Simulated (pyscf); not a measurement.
Structures and frequencies: ωB97X-D3(BJ)/def2-SVPD in PySCF.

**Question.** For F⁻ + H₃C–CH₂–I → H₃C–CH₂–F + I⁻, a substitution at C (singlet surface; C–I broken, C–F formed), PBE/def2-TZVPD gives ΔE‡ = -90.3 kJ/mol and ΔE = -193.1 kJ/mol (zero: the separated reactants). In which direction and how far do B3LYP-D3(BJ)/def2-TZVPD, PBE0-D3(BJ)/def2-TZVPD, ωB97M-D3(BJ)/def2-TZVPD move these?

**Answer.** B3LYP-D3(BJ): ΔE‡ = -82.8 kJ/mol, ΔE = -199.9 kJ/mol; PBE0-D3(BJ): ΔE‡ = -80.6 kJ/mol, ΔE = -211.1 kJ/mol; ωB97M-D3(BJ): ΔE‡ = -69.3 kJ/mol, ΔE = -210.3 kJ/mol. PBE's barrier lies under all of them, by 7.6 to 21.0 kJ/mol. Its reaction energy lies over all of them, by 6.8 to 17.9 kJ/mol. On the reactant side the descent ends in a bound adduct, 73.7 kJ/mol under the separated species and 12.6 kJ/mol under the saddle at ωB97X-D3(BJ)/def2-TZVPD. On the product side the descent ends in a complex, 18.3 kJ/mol under the separated species and 153.5 kJ/mol under the saddle at ωB97X-D3(BJ)/def2-TZVPD. At all four levels the saddle geometry lies under the separated reactants, as is common where an ion and a molecule first form a bound complex; a negative ΔE‡ here doesn't mean that the step from the complex has no barrier. All four values are single points on the ωB97X-D3(BJ)/def2-SVPD saddle, and each level's own saddle may differ. This is the saddle that the search found; another between the same sides may lie lower. The angle at the attacked C is 165°. Elements past Kr carry the def2 core potentials, without spin-orbit coupling.
